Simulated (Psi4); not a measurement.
# NO2 (nitrogen dioxide) at UMP2/cc-pVTZ (density fitting, density fitting for correlation, sweep point 7)

Aim: the vertical ionisation energy of NO2 (nitrogen dioxide) at UMP2/cc-pVTZ (density fitting, density fitting for correlation, sweep point 7), from 2 runs. 

The results are computed with Psi4 1.11.

4 further runs of the same task are left out: 4 set aside as unsound or not needed.

## (1) The system as given

The species is NO2 (3 atoms), meant as a doublet with charge 0. SMILES: `[O]N=O`. The shape is that of a GFN2-xTB optimisation.

Bond lengths: O1–N2 1.181 Å, N2–O3 1.181 Å. Angles: O1–N2–O3 137.9°.

## (2) The energy at UMP2/cc-pVTZ (density fitting, density fitting for correlation, sweep point 7)

job.in reads:

```
memory 1600 mb

molecule {
  0 2
  O      0.38113886    -2.06433682    -0.00918407
  N     -0.46842531    -0.01585480    -0.25739960
  O      0.08726755     2.08019162     0.26658366
  units au
  symmetry c1
}

set basis cc-pVTZ
set reference uhf
set puream true
set scf_type df
set num_frozen_docc 3
set d_convergence 1e-10
set e_convergence 1e-10
set maxiter 150

energy_value = energy('mp2')
```

On the command line:

```console
$ psi4 -i job.in -o job.out -n 1
```

job.out:

```text
[...]
  Running in c1 symmetry.
[...]
  Nuclear repulsion =   65.567001279351032
[...]
  Multiplicity = 2
[...]
  Nalpha       = 12
  Nbeta        = 11
[...]
    Number of basis functions: 90
[...]
   @DF-UHF iter   1:  -204.01289991252301   -4.55087e-01   5.79881e-03 ADIIS/DIIS
[...]
   @DF-UHF iter  27:  -204.11275789988983   -5.68434e-14   8.54648e-11 DIIS
[...]
   @S^2 Observed:                7.683544631E-01
[...]
    Orbital Energies [Eh]
    ---------------------
    Alpha Occupied:
       1A    -20.683976     2A    -20.683842     3A    -15.874311
       4A     -1.687087     5A     -1.510014     6A     -0.965527
       7A     -0.841124     8A     -0.806558     9A     -0.771945
      10A     -0.600243    11A     -0.529746    12A     -0.488112
    Alpha Virtual:
      13A      0.087601    14A      0.368721    15A      0.432850
      16A      0.543032    17A      0.565935    18A      0.588147
      19A      0.672637    20A      0.727663    21A      0.777010
      22A      0.803283    23A      0.828200    24A      0.848225
      25A      0.854426    26A      1.112905    27A      1.113169
[...]
  @DF-UHF Final Energy:  -204.11275789988983
   => Energetics <=
    Nuclear Repulsion Energy =             65.5670012793510324
    One-Electron Energy =                -409.4704145338408807
    Two-Electron Energy =                 139.7906553546000339
    Total Energy =                       -204.1127578998898286
  UHF NO Occupations:
  HONO-2 :   10  A 1.9970607
  HONO-1 :   11  A 1.9950426
[...]
 Multipole Moments:
 ------------------------------------------------------------------------------------
     Multipole            Electronic (a.u.)      Nuclear  (a.u.)        Total (a.u.)
 ------------------------------------------------------------------------------------
 L = 1.  Multiply by 2.5417464519 to convert [e a0] to [Debye]
 Dipole X            :         -0.2445927            0.0020984           -0.2424944
 Dipole Y            :         -0.0064366            0.0000625           -0.0063741
 Dipole Z            :          0.0000000           -0.0000000            0.0000000
 Magnitude           :                                                    0.2425781
[...]
```

Wall time 2.2 s (1 thread of Intel Xeon 6975P-C (Granite Rapids), shared host); peak memory 0.21 GiB.

## (3) The singlet cation at the same level

no2.in reads:

```
memory 1600 mb

molecule {
  1 1
  O      0.38113886    -2.06433682    -0.00918407
  N     -0.46842531    -0.01585480    -0.25739960
  O      0.08726755     2.08019162     0.26658366
  units bohr
  symmetry c1
}

set {
  basis           cc-pVTZ
  puream          true
  scf_type        df
  num_frozen_docc 3
  d_convergence   1e-10
  e_convergence   1e-10
}

e_tot, wfn = energy("mp2", return_wfn=True)
```

On the command line:

```console
$ psi4 no2.in no2.out -n 1
```

no2.out:

```text
[...]
  Running in c1 symmetry.
[...]
  Nuclear repulsion =   65.567001279351032
[...]
  Multiplicity = 1
[...]
  Nalpha       = 11
  Nbeta        = 11
[...]
    Number of basis functions: 90
[...]
   @DF-RHF iter   1:  -203.46851195343680    8.93006e-02   7.85236e-03 DIIS/ADIIS
[...]
   @DF-RHF iter  19:  -203.67794390657161   -5.68434e-14   8.57204e-11 DIIS
[...]
    Orbital Energies [Eh]
    ---------------------
    Doubly Occupied:
       1A    -21.112672     2A    -21.112507     3A    -16.312527
       4A     -2.058688     5A     -1.883589     6A     -1.281782
       7A     -1.153363     8A     -1.150879     9A     -1.147685
      10A     -0.906910    11A     -0.892347
[...]
  @DF-RHF Final Energy:  -203.67794390657161
   => Energetics <=
    Nuclear Repulsion Energy =             65.5670012793510324
    One-Electron Energy =                -400.4639960579575018
    Two-Electron Energy =                 131.2190508720348703
    Total Energy =                       -203.6779439065716133
[...]
 Multipole Moments:
 ------------------------------------------------------------------------------------
     Multipole            Electronic (a.u.)      Nuclear  (a.u.)        Total (a.u.)
 ------------------------------------------------------------------------------------
 L = 1.  Multiply by 2.5417464519 to convert [e a0] to [Debye]
 Dipole X            :         -0.3055408            0.0020984           -0.3034424
 Dipole Y            :         -0.0084749            0.0000625           -0.0084124
 Dipole Z            :          0.0000000           -0.0000000            0.0000000
 Magnitude           :                                                    0.3035590
[...]
```

Run time: 1.9 s. Hardware: 1 thread of Intel Xeon 6975P-C (Granite Rapids), shared host; peak memory 0.21 GiB.

## (4) Results

Level: UMP2/cc-pVTZ (density fitting, density fitting for correlation, sweep point 7), 3 core orbitals frozen.

| quantity | value |
| --- | --- |
| doublet NO2: total energy | -204.77752 Eh |
| doublet NO2: HOMO energy (Hartree–Fock orbitals) (highest over α and β) | -13.28 eV |
| doublet NO2: LUMO energy (Hartree–Fock orbitals) (lowest over α and β) | 1.54 eV |
| doublet NO2: correlation energy (3 core orbitals frozen) | -664.8 mEh |
| doublet NO2: ⟨S²⟩ of the reference determinant | 0.768 |
| singlet cation: total energy | -204.40785 Eh |
| singlet cation: HOMO energy (Hartree–Fock orbitals) | -24.28 eV |
| singlet cation: LUMO energy (Hartree–Fock orbitals) | -10.36 eV |
| singlet cation: HOMO–LUMO gap (Hartree–Fock orbitals) | 13.92 eV |
| singlet cation: correlation energy (3 core orbitals frozen) | -729.9 mEh |
| vertical ionisation energy (to the singlet cation) | 10.059 eV |

What this shows: The vertical ionisation energy comes to 10.06 eV (971 kJ/mol). Only the singlet of the ionised species was computed; a triplet could lie lower.
